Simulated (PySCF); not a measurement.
formaldehyde and carbon monoxide

The system is a cluster of formaldehyde and carbon monoxide, neutral, singlet.

```csv
part,name,SMILES,atoms,charge,multiplicity
1,formaldehyde,C=O,1–4,0,1
2,carbon monoxide,[C-]#[O+],5–6,0,1
```

Coordinates in Å:
```
C1     -0.108   -0.211    0.036
O2      1.071   -0.402    0.111
H3     -0.822   -0.703    0.726
H4     -0.543    0.465   -0.726
C5      1.764    1.478   -2.182
O6      2.882    1.490   -2.285
```

In these coordinates O2···C5 is 3.045 Å. Part 2 is then moved rigidly along that line, all else held; at short range other atoms may come into contact.

The starting structure comes from a short search with a few starts; no frequency run checks that it is a minimum, and another way of binding may lie lower.

Method: CCSD(T)/aug-cc-pVDZ and MP2/aug-cc-pVTZ, aug-cc-pVQZ counterpoise interaction energy, frozen core, gas phase (PySCF 2.14.0). The geometry comes from PBE0-D3(BJ)/def2-TZVPD.

Counterpoise energies in kcal/mol, cluster less the parts frozen as they stand in it; small is aug-cc-pVDZ, large aug-cc-pVQZ. Estimated limit: HF in aug-cc-pVQZ, MP2 correlation extrapolated as X⁻³ from aug-cc-pVTZ and aug-cc-pVQZ, and CCSD(T) less MP2 in aug-cc-pVDZ; it isn't the exact limit.

```
O2···C5 (Å)  HF large  MP2 large  SCS-MP2 large  CCSD(T) small  CCSD(T) limit est.
      2.740      1.24      -0.90          -0.33          -0.28               -0.92
      2.893      0.36      -1.31          -0.87          -0.89               -1.32
      3.045     -0.11      -1.43          -1.09          -1.13               -1.44
      3.197     -0.35      -1.40          -1.14          -1.18               -1.39
      3.350         ?          ?              ?              ?                   ?
      3.806     -0.41      -0.87          -0.76          -0.79               -0.83
      4.567         ?          ?              ?              ?                   ?
      6.090     -0.05      -0.12          -0.11          -0.10               -0.09
```

Question: Fill in the withheld rows.

Answer: 
```csv
O2···C5 (Å),HF large,MP2 large,SCS-MP2 large,CCSD(T) small,CCSD(T) limit est.
3.350,-0.45,-1.29,-1.08,-1.13,-1.27
4.567,-0.21,-0.41,-0.37,-0.36,-0.37
```

The 8 runs took 28 min in all, one thread each of Arm Neoverse N1 on a shared host, launched as `OMP_NUM_THREADS=1 python cluster_run.py task.json out`.
